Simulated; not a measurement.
Program: an electronic-structure code.

Input:

```yaml
crystal:
  periodic: [false, false, false]
  atoms:
    - { symbol: "N", position_ang: [-1.229606, 0.898086, -1.239348] }
    - { symbol: C, position_ang: [-0.060466, 0.578379, -0.512431] }
    - { symbol: O, position_ang: [-0.25574, -0.557303, 0.30598] }
    - { symbol: C, position_ang: [0.761983, -0.901466, 1.12628] }
    - { symbol: F, position_ang: [1.833493, -1.337351, 0.41654] }
    - { symbol: H, position_ang: [-2.005619, 1.074634, -0.627106] }
    - { symbol: H, position_ang: [-1.487755, 0.153191, -1.86098] }
    - { symbol: H, position_ang: [0.757942, 0.383374, -1.204322] }
    - { symbol: H, position_ang: [0.219755, 1.423605, 0.123156] }
    - { symbol: H, position_ang: [0.424158, -1.714773, 1.762895] }
    - { symbol: H, position_ang: [-1.079606, 0.998086, -1.239348] }
basis:
  gaussian: { orbitals: def2-SVP }
hamiltonian:
  xc: hf
neb:
  order_check: false
  images: 5
  f_tol: 0.2
  max_iterations: 8
  final_atoms:
    - { symbol: "N", position_ang: [-0.61478296, 0.55569994, -1.21112157] }
    - { symbol: C, position_ang: [0.18811881, 1.04419256, 0.06572076] }
    - { symbol: O, position_ang: [-0.18564596, 0.05895025, 1.01655465] }
    - { symbol: C, position_ang: [0.68104684, -0.96177684, 1.13049496] }
    - { symbol: F, position_ang: [0.57900931, -1.78642273, 0.02777281] }
    - { symbol: H, position_ang: [-1.59970008, 0.37472598, -1.05422513] }
    - { symbol: H, position_ang: [-0.19369168, -0.30833195, -1.51677467] }
    - { symbol: H, position_ang: [-0.5127226, 1.23375971, -1.94933592] }
    - { symbol: H, position_ang: [-0.40484311, 1.91839559, 0.35027053] }
    - { symbol: H, position_ang: [0.41455888, -1.56288659, 1.99685267] }
    - { symbol: H, position_ang: [1.71405355, -0.62320693, 1.16448991] }
  initial_path: idpp
```

Command:

```bash
$ dft run input.yaml --threads 2 --pin off --max-ram 3072MiB --backend cpu --events-out ev --progress --plain --runs-dir out
```

Q: What happens when this is run, and what is wrong with the input?

A: The last atom was typed 0.18 Å from the first. The program accepted the input, but its numbers aren't properties of this system. The run ended unconverged.

```
WARN: NEB end point (image 0): max|allowed force component| = 1.948e3 eV/Å (the criterion of neb.relax_end_points is 4.000e-2). That is over neb.f_tol: it is no minimum, so the barrier can be far off. Relax it first
NEB end point (image 6): max|allowed force component| = 1.591e-2 eV/Å (the criterion of neb.relax_end_points is 4.000e-2)
NEB iter   1: max|band force component| = 2.227e1 eV/Å  barrier→ = 0.0000 eV  barrier← = 265.6572 eV  Δτ_max = 0.2000 Å  (329 SCF iters)
NEB iter   2: max|band force component| = 4.410e0 eV/Å  barrier→ = 0.0000 eV  barrier← = 265.6572 eV  Δτ_max = 0.2000 Å  (196 SCF iters)
NEB iter   3: max|band force component| = 4.207e0 eV/Å  barrier→ = 0.0000 eV  barrier← = 265.6572 eV  Δτ_max = 0.2000 Å  (202 SCF iters)
NEB iter   4: max|band force component| = 5.418e0 eV/Å  barrier→ = 0.0000 eV  barrier← = 265.6572 eV  Δτ_max = 0.1019 Å  (179 SCF iters)
NEB iter   5: max|band force component| = 4.783e0 eV/Å  barrier→ = 0.0000 eV  barrier← = 265.6572 eV  Δτ_max = 0.1010 Å  (174 SCF iters)
NEB iter   6: max|band force component| = 6.543e0 eV/Å  barrier→ = 0.0000 eV  barrier← = 265.6572 eV  Δτ_max = 0.2000 Å  (168 SCF iters)
NEB iter   7: max|band force component| = 7.238e0 eV/Å  barrier→ = 0.0000 eV  barrier← = 265.6572 eV  Δτ_max = 0.1012 Å  (168 SCF iters)
NEB iter   8: max|band force component| = 6.671e0 eV/Å  barrier→ = 0.0000 eV  barrier← = 265.6572 eV  Δτ_max = 0.2000 Å  (169 SCF iters)
Error: NEB band did not converge after 8 iterations: max|band force component| = 6.67e0 eV/Å (threshold 2.0e-1); raise `neb.max_iterations` in a new run, which can start from the last band evaluated (`neb.initial_path`, with `crystal.atoms` and `neb.final_atoms` set to its first and last images), …
```

Timing: the run behind this (11 atoms in its input) lasted 37 s of wall time on 2 threads of Arm Neoverse V2, with a peak memory of 0.19 GiB. The host was shared with other jobs. The program was a development build.
